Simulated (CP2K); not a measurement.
**UPBE/TZV2P-MOLOPT-PBE-GTH (core potential) run of SiH3 (silyl radical)**

What is the energy change on altering one bond length of SiH3 (silyl radical) at UPBE/TZV2P-MOLOPT-PBE-GTH (core potential)? 

The calculation is run with CP2K 2026.2.

1 further run of the same task is left out (set aside as unsound or not needed).

### 1 The structure to begin with

SiH3: 4 atoms, total charge 0, spin state doublet. SMILES: `[SiH3]`. Geometry: relaxed at PBE0-D4/def2-TZVP.

Bond lengths: Si1–H2 1.486 Å, Si1–H3 1.486 Å, Si1–H4 1.486 Å. Angles: H2–Si1–H3 111.2°, H2–Si1–H4 111.2°, H3–Si1–H4 111.2°.

### 2 A single-point energy at UPBE/TZV2P-MOLOPT-PBE-GTH (core potential)

calc.inp

```
&GLOBAL
  PROJECT calc
  RUN_TYPE ENERGY
  PRINT_LEVEL MEDIUM
&END

&FORCE_EVAL
  METHOD Quickstep
  &DFT
    BASIS_SET_FILE_NAME BASIS_MOLOPT_UZH
    POTENTIAL_FILE_NAME POTENTIAL_UZH
    CHARGE 0
    MULTIPLICITY 2
    UKS T
    &QS
      METHOD GPW
      EPS_DEFAULT 1.0E-10
    &END
    &MGRID
      CUTOFF 400
      REL_CUTOFF 50
      NGRIDS 4
    &END
    &POISSON
      PERIODIC NONE
      POISSON_SOLVER MULTIPOLE
    &END
    &SCF
      SCF_GUESS ATOMIC
      EPS_SCF 1.0E-06
      MAX_SCF 50
      &OT ON
        MINIMIZER DIIS
        PRECONDITIONER FULL_ALL
      &END
      &OUTER_SCF
        EPS_SCF 1.0E-06
        MAX_SCF 5
      &END
    &END
    &XC
      &XC_FUNCTIONAL PBE
      &END
    &END
    &PRINT
      &MOMENTS
        PERIODIC F
        REFERENCE COM
        MAX_MOMENT 1
      &END
      &MO_CUBES
        NLUMO 3
        NHOMO -1
        WRITE_CUBE F
      &END
      &HIRSHFELD OFF
      &END
    &END
  &END
  &SUBSYS
    &CELL
      ABC [angstrom] 8.2 9.2 9.1
      PERIODIC NONE
    &END
    &COORD
      UNIT bohr
      Si     0.5551637    -0.0508336    -0.3099718
      H      1.0566404     1.2572348     2.1238632
      H     -0.4233742    -2.6487346     0.1136292
      H     -1.1884299     1.4423335    -1.9275017
    &END
    &TOPOLOGY
      &CENTER_COORDINATES
      &END
    &END
    &KIND Si
      BASIS_SET TZV2P-MOLOPT-PBE-GTH-q4
      POTENTIAL GTH-PBE-q4
    &END
    &KIND H
      BASIS_SET TZV2P-MOLOPT-PBE-GTH-q1
      POTENTIAL GTH-PBE-q1
    &END
  &END
&END
```

Launch:

```bash
OMP_NUM_THREADS=1 cp2k.psmp -i calc.inp > calc.out 2>&1
```

The program printed:

```text
CP2K| version string:                                       CP2K version 2026.2
[...]
 GLOBAL| Method name                                                        CP2K
[...]
 GLOBAL| Run type                                                         ENERGY
[...]
 DFT| Spin unrestricted (spin-polarized) Kohn-Sham calculation               UKS
 DFT| Multiplicity                                                             2
[...]
 DFT| Charge                                                                   0
[...]
 FUNCTIONAL| PBE:
 QS| Method:                                                                 GPW
[...]
 QS| Density cutoff [a.u.]:                                                200.0
[...]
 QS| Relative density cutoff [a.u.]:                                        25.0
[...]
                             - Atoms:                                          4
[...]
                             - Spherical basis functions:                     71
[...]
 Number of electrons:                                                          4
[...]
     1 OT DIIS     0.15E+00    1.4     0.07478926        -4.8903680852 -4.89E+00
[...]
    21 OT DIIS     0.15E+00    1.5     0.00000074        -5.6242727665 -2.09E-10
  *** SCF run converged in    21 steps ***
[...]
  Overlap energy of the core charge distribution:               0.00000002710145
  Self energy of the core charge distribution:                -14.47730672212419
  Core Hamiltonian energy:                                      3.58651690284924
  Hartree energy:                                               7.46004632921459
  Exchange-correlation energy:                                 -2.19352930355226
  Total energy:                                                -5.62427276651116
[...]
                     Mulliken Population Analysis
 #  Atom  Element  Kind  Atomic population (alpha,beta) Net charge  Spin moment
       1     Si       1         2.383207     1.422324     0.194470     0.960883
       2     H        2         0.539177     0.526082    -0.065258     0.013095
       3     H        2         0.538890     0.525854    -0.064744     0.013036
       4     H        2         0.538727     0.525741    -0.064468     0.012987
 # Total charge and spin        4.000000     3.000000     0.000000     1.000000
[...]
  Dipole moment [Debye]
    X=  0.7012740E-01 Y= -0.7465393E-02 Z= -0.4653602E-01  Total=      0.0844937
[...]
 WARNING : did not converge in ot_eigensolver
 number of iterations          299  exceeded maximum
 current gradient / target gradient   1.3014253606388100E-004  /    1.0000000000000001E-005
[...]
 HOMO - LUMO gap [eV] :    5.307705
 ENERGY| Total FORCE_EVAL ( QS ) energy [hartree]             -5.624272766511158
[...]
```

It took 34 s on 1 thread of Arm Neoverse V1, shared host; peak memory 0.79 GiB.

### 3 The distorted shape

job.inp

```
&GLOBAL
   PROJECT job
   RUN_TYPE ENERGY
   PRINT_LEVEL MEDIUM
&END

&FORCE_EVAL
   METHOD Quickstep
   &DFT
      BASIS_SET_FILE_NAME BASIS_MOLOPT_UZH
      POTENTIAL_FILE_NAME POTENTIAL_UZH
      MULTIPLICITY 2
      LSD T
      &QS
         METHOD GPW
         EPS_DEFAULT 1.0E-10
      &END
      ! plane-wave cutoff in Ry
      &MGRID
         CUTOFF 400
         REL_CUTOFF 50
         NGRIDS 4
      &END
      ! cluster boundary conditions
      &POISSON
         PERIODIC NONE
         POISSON_SOLVER MULTIPOLE
      &END
      &SCF
         SCF_GUESS ATOMIC
         EPS_SCF 1.0E-06
         MAX_SCF 50
         &OT
            MINIMIZER DIIS
            PRECONDITIONER FULL_SINGLE_INVERSE
         &END
         &OUTER_SCF
            EPS_SCF 1.0E-06
            MAX_SCF 8
         &END
      &END
      ! functional
      &XC
         &XC_FUNCTIONAL PBE
         &END
      &END
      &PRINT
         &MOMENTS
            PERIODIC F
            REFERENCE COM
            MAX_MOMENT 1
         &END
         &MO_CUBES
            NLUMO 1
            NHOMO -1
            WRITE_CUBE F
         &END
         &HIRSHFELD OFF
         &END
      &END
   &END
   ! atoms, cell and kinds
   &SUBSYS
      &CELL
         ABC 8.2 9.6 9.1
         PERIODIC NONE
      &END
      &COORD
         UNIT bohr
         Si     0.8487554     0.7286141    -0.4370653
         H      1.3502320     2.0366826     1.9967697
         H     -0.4233742    -2.6487346     0.1136292
         H     -0.8948382     2.2217812    -2.0545953
      &END
      &TOPOLOGY
         &CENTER_COORDINATES
         &END
      &END
      &KIND Si
         BASIS_SET TZV2P-MOLOPT-PBE-GTH-q4
         POTENTIAL GTH-PBE-q4
      &END
      &KIND H
         BASIS_SET TZV2P-MOLOPT-PBE-GTH-q1
         POTENTIAL GTH-PBE-q1
      &END
   &END
&END
```

Launch:

```bash
OMP_NUM_THREADS=1 cp2k.psmp -i job.inp -o job.out
```

The program printed:

```text
CP2K| version string:                                       CP2K version 2026.2
[...]
 GLOBAL| Method name                                                        CP2K
[...]
 GLOBAL| Run type                                                         ENERGY
[...]
 DFT| Spin unrestricted (spin-polarized) Kohn-Sham calculation               UKS
 DFT| Multiplicity                                                             2
[...]
 DFT| Charge                                                                   0
[...]
 FUNCTIONAL| PBE:
 QS| Method:                                                                 GPW
[...]
 QS| Density cutoff [a.u.]:                                                200.0
[...]
 QS| Relative density cutoff [a.u.]:                                        25.0
[...]
                             - Atoms:                                          4
[...]
                             - Spherical basis functions:                     71
[...]
 Number of electrons:                                                          4
[...]
     1 OT DIIS     0.80E-01    1.4     0.06729532        -4.8937451507 -4.89E+00
[...]
    29 OT DIIS     0.80E-01    1.5     0.00000093        -5.5909520992 -1.34E-10
  *** SCF run converged in    29 steps ***
[...]
  Overlap energy of the core charge distribution:               0.00000001806756
  Self energy of the core charge distribution:                -14.47730672212419
  Core Hamiltonian energy:                                      3.42200504322230
  Hartree energy:                                               7.58478252903399
  Exchange-correlation energy:                                 -2.12043296743790
  Total energy:                                                -5.59095209923823
[...]
                     Mulliken Population Analysis
 #  Atom  Element  Kind  Atomic population (alpha,beta) Net charge  Spin moment
       1     Si       1         2.346380     1.428023     0.225597     0.918357
       2     H        2         0.539145     0.516364    -0.055510     0.022781
       3     H        2         0.575706     0.539561    -0.115267     0.036144
       4     H        2         0.538769     0.516052    -0.054821     0.022718
 # Total charge and spin        4.000000     3.000000     0.000000     1.000000
[...]
  Dipole moment [Debye]
    X=  0.2308843E+00 Y=  0.6013507E+00 Z= -0.1063125E+00  Total=      0.6528649
[...]
 HOMO - LUMO gap [eV] :    4.124129
 ENERGY| Total FORCE_EVAL ( QS ) energy [hartree]             -5.590952099238233
[...]
```

Wall time 45 s (1 thread of Arm Neoverse V1, shared host); peak memory 0.79 GiB.

### 4 Summary of results

At UPBE/TZV2P-MOLOPT-PBE-GTH (core potential):

```
                                                          quantity        value
                                         first shape: total energy  -5.62427 Eh
                                        first shape: dipole moment       0.08 D
                   first shape: HOMO energy (highest over α and β)     -5.32 eV
                    first shape: LUMO energy (lowest over α and β)     -3.20 eV
                                                 first shape: ⟨S²⟩        0.754
                                     distorted shape: total energy  -5.59095 Eh
                                    distorted shape: dipole moment       0.65 D
               distorted shape: HOMO energy (highest over α and β)     -5.47 eV
                distorted shape: LUMO energy (lowest over α and β)     -3.45 eV
                                             distorted shape: ⟨S²⟩        0.754
energy change with the Si1–H3 bond stretched from 1.486 to 1.932 Å     0.907 eV
```

**Reading.** With the Si1–H3 bond stretched from 1.486 to 1.932 Å the energy rises by 0.91 eV (20.9 kcal/mol). The first shape isn't relaxed at this level, so the change isn't measured from a minimum.
